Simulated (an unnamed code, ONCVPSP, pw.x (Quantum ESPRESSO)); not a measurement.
**Ra: does the ONCV potential hold in the solid?**

Ra (Z = 88), optimised norm-conserving Vanderbilt (ONCV), made with ONCVPSP 4.0.1.1 (patched build) (PBE, scalar-relativistic). Core [Xe] 4f14 5d10, reference 6s2 6p6 7s2. Waves: 6s+7s: rc 3.20 bohr, ncon 4, nbas 7, qcut 2.9 1/bohr, 2 projectors; 6p: rc 3.10 bohr, ncon 5, nbas 8, qcut 3.4 1/bohr, 2 projectors, debl 3.7 Ha; d scattering state at 0.17 Ha: rc 2.80 bohr, ncon 4, nbas 8, qcut 3.1 1/bohr, 2 projectors, debl 3.1 Ha. Local part: polynomial inside 2.55 bohr (lpopt 5, dvloc0 1 Ha). Core correction: Teter function, fcfact 5.5, rcfact 1.7.

In the d channel the program set the typed energies aside and used 0.050, 3.150 Ha.

Atomic tests: cutoffs needed: 3.7 Ha and 12 Ha (the cutoffs (Ha) at which the residual kinetic energy of the hardest occupied pseudo-wave falls to 1 and 0.1 mHa per electron) The cutoffs count occupied waves only; projector 2 of the p channel, the hardest unoccupied one, needs 18 Ha at the loose tolerance.; ghost test: no bound ghost flagged; no localised positive-energy state flagged; largest excitation error: -97 meV (all-electron minus pseudo) for 6s2 6p6 7s0, out of 4 test configurations.

Crystal test: fcc Ra in pw.x 7.5, no spin, 9³ k-points, Fermi–Dirac smearing 0.01 Ry, cutoffs 50/200 Ry. The reference is all-electron LAPW (unnamed code) with the same functional, mesh and smearing; V0 and B0 come from Birch–Murnaghan fits to the pressures at five volumes. Errors are pseudo minus all-electron; Δ is the rms difference of the E(V) curves that follow from these fits, minima aligned, over ±6 % about the mean V0. Mesh and smearing are coarse, so the numbers serve the comparison and aren't converged zero-temperature values; the lattice is a test structure that the element need not adopt.

The all-electron pressure does not pass through zero within these volumes, so pressures are compared.

Problem. How far does the potential miss the all-electron equation of state?

Solution. mean pressure error (GPa): +0.14. This is a poor potential for the solid.

| V (Å³/atom) | P all-electron (GPa) | P pseudo (GPa) |
| --- | --- | --- |
| 64.820 | 0.85 | 1.02 |
| 66.526 | 0.60 | 0.76 |
| 68.232 | 0.38 | 0.52 |
| 69.938 | 0.19 | 0.30 |
| 71.644 | 0.01 | 0.11 |

Problem. At the middle volume, how do free energy and pressure move when the wave cutoff is lowered (ecutrho kept at four times it)?

Solution.

| cutoff (Ry) | shift of F (meV/atom) | shift of P (GPa) |
| --- | --- | --- |
| 22 | +18.1 | -0.04 |
| 30 | +13.4 | -0.05 |
| 40 | +1.8 | -0.04 |

The run at the middle volume (35 k-points, 7 iterations) took about 15 s on one core of a shared host (Neoverse-V1, 32 threads, 247 GiB, load 26).
